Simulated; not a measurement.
Program: an electronic-structure code. Geometries: PBE0-D4/def2-TZVP. ΔE: electronic, gas phase. CCSD(T)/CBS is the MP2 limit (def2-TZVPP, def2-QZVPP) plus CCSD(T) − MP2 in def2-TZVPP, frozen cores. Functionals use def2-TZVPP. B3LYP here is the variant with VWN-RPA as its local correlation; programs differ in this. HSE06 is defined as in plane-wave codes.

`C1=C[C@H]2C=C[C@@H]1C2` → `C1[C@H]2[C@@H]3[C@H]2[C@@H]2[C@H]1[C@H]32`  (isomerisation)

```json
{"level": "LDA (SPW92)", "ΔE (kcal/mol)": "10.9", "difference from CCSD(T)/CBS": "-12.2"}
{"level": "PBE-D4", "ΔE (kcal/mol)": "16.6", "difference from CCSD(T)/CBS": "-6.5"}
{"level": "revPBE-D4", "ΔE (kcal/mol)": "19.2", "difference from CCSD(T)/CBS": "-3.9"}
{"level": "BLYP-D4", "ΔE (kcal/mol)": "27.7", "difference from CCSD(T)/CBS": "4.6"}
{"level": "r2SCAN-D4", "ΔE (kcal/mol)": "18.0", "difference from CCSD(T)/CBS": "-5.1"}
{"level": "B97M-V", "ΔE (kcal/mol)": "16.2", "difference from CCSD(T)/CBS": "-6.9"}
{"level": "PBE0-D4", "ΔE (kcal/mol)": "14.1", "difference from CCSD(T)/CBS": "-9.0"}
{"level": "B3LYP-D4", "ΔE (kcal/mol)": "24.2", "difference from CCSD(T)/CBS": "1.1"}
{"level": "r2SCANh-D4", "ΔE (kcal/mol)": "16.9", "difference from CCSD(T)/CBS": "-6.2"}
{"level": "r2SCAN0-D4", "ΔE (kcal/mol)": "15.3", "difference from CCSD(T)/CBS": "-7.8"}
{"level": "HSE06-D4", "ΔE (kcal/mol)": "14.2", "difference from CCSD(T)/CBS": "-8.9"}
{"level": "BHLYP-D4", "ΔE (kcal/mol)": "22.2", "difference from CCSD(T)/CBS": "-0.9"}
{"level": "CAM-B3LYP-D4", "ΔE (kcal/mol)": "20.5", "difference from CCSD(T)/CBS": "-2.6"}
{"level": "ωB97M-V", "ΔE (kcal/mol)": "18.3", "difference from CCSD(T)/CBS": "-4.8"}
{"level": "B2PLYP", "ΔE (kcal/mol)": "23.0", "difference from CCSD(T)/CBS": "-0.1"}
{"level": "PBE-QIDH", "ΔE (kcal/mol)": "14.6", "difference from CCSD(T)/CBS": "-8.5"}
{"level": "PBE", "ΔE (kcal/mol)": "15.8", "difference from CCSD(T)/CBS": "-7.3"}
{"level": "BLYP", "ΔE (kcal/mol)": "25.9", "difference from CCSD(T)/CBS": "2.8"}
{"level": "r2SCAN", "ΔE (kcal/mol)": "17.8", "difference from CCSD(T)/CBS": "-5.3"}
{"level": "B3LYP", "ΔE (kcal/mol)": "22.9", "difference from CCSD(T)/CBS": "-0.2"}
{"level": "r2SCANh", "ΔE (kcal/mol)": "16.7", "difference from CCSD(T)/CBS": "-6.4"}
{"level": "r2SCAN0", "ΔE (kcal/mol)": "15.0", "difference from CCSD(T)/CBS": "-8.1"}
{"level": "HSE06", "ΔE (kcal/mol)": "13.6", "difference from CCSD(T)/CBS": "-9.5"}
{"level": "BHLYP", "ΔE (kcal/mol)": "21.2", "difference from CCSD(T)/CBS": "-1.9"}
{"level": "LC-ωPBE", "ΔE (kcal/mol)": "7.7", "difference from CCSD(T)/CBS": "-15.4"}
{"level": "RPA@PBE/def2-TZVPP", "ΔE (kcal/mol)": "23.7", "difference from CCSD(T)/CBS": "0.6"}
{"level": "HF/def2-SVP", "ΔE (kcal/mol)": "19.2", "difference from CCSD(T)/CBS": "-3.9"}
{"level": "MP2/def2-SVP", "ΔE (kcal/mol)": "18.6", "difference from CCSD(T)/CBS": "-4.5"}
{"level": "CCSD/def2-SVP", "ΔE (kcal/mol)": "20.5", "difference from CCSD(T)/CBS": "-2.6"}
{"level": "CCSD(T)/def2-SVP", "ΔE (kcal/mol)": "22.1", "difference from CCSD(T)/CBS": "-1.0"}
{"level": "HF/def2-TZVPP", "ΔE (kcal/mol)": "23.5", "difference from CCSD(T)/CBS": "0.4"}
{"level": "MP2/def2-TZVPP", "ΔE (kcal/mol)": "20.0", "difference from CCSD(T)/CBS": "-3.1"}
{"level": "CCSD/def2-TZVPP", "ΔE (kcal/mol)": "22.0", "difference from CCSD(T)/CBS": "-1.1"}
{"level": "CCSD(T)/def2-TZVPP", "ΔE (kcal/mol)": "23.3", "difference from CCSD(T)/CBS": "0.2"}
{"level": "HF/def2-QZVPP", "ΔE (kcal/mol)": "23.4", "difference from CCSD(T)/CBS": "0.3"}
{"level": "MP2/def2-QZVPP", "ΔE (kcal/mol)": "19.8", "difference from CCSD(T)/CBS": "-3.3"}
{"level": "SCS-MP2/def2-QZVPP", "ΔE (kcal/mol)": "22.0", "difference from CCSD(T)/CBS": "-1.1"}
{"level": "HF/CBS(def2)", "ΔE (kcal/mol)": "23.4", "difference from CCSD(T)/CBS": "0.3"}
{"level": "MP2/CBS(def2)", "ΔE (kcal/mol)": "19.7", "difference from CCSD(T)/CBS": "-3.4"}
{"level": "CCSD/CBS(def2)", "ΔE (kcal/mol)": "21.7", "difference from CCSD(T)/CBS": "-1.4"}
{"level": "CCSD(T)/CBS", "ΔE (kcal/mol)": "23.1", "difference from CCSD(T)/CBS": "0"}
```

Largest T1 diagnostic among the species: 0.011.

At CCSD(T), def2-SVP lies −1.0 kcal/mol from the extrapolated value and def2-TZVPP +0.2 kcal/mol. From BLYP to BHLYP (50 % exact exchange), in def2-TZVPP and without D4, ΔE moves by −4.7 kcal/mol.

CCSD(T)/CBS has its own doubt, a few kJ/mol and more with outer-core shells, so smaller differences from it don't rank the levels.

Wall-clock times of runs on species here (15 atoms): BLYP-D4/def2-TZVPP single point (2 runs), 2.4 to 2.6 s each; r2SCAN0-D4/def2-TZVPP single point (2 runs), 2.6 to 2.8 s each; r2SCAN-D4/def2-TZVPP single point (2 runs), 2.9 to 3.5 s each; CAM-B3LYP-D4/def2-TZVPP single point (2 runs), 2.8 to 4.8 s each; MP2/def2-QZVPP single point (2 runs), 4.1 to 8 s each; PBE0-D4/def2-TZVP vibrational analysis (2 runs), 95 s to 3.8 min each. They ran on one NVIDIA H100 GPU, with 2 threads of AMD EPYC 7R13. The hosts and some GPUs were shared, so the times are rough. The program was a development build.
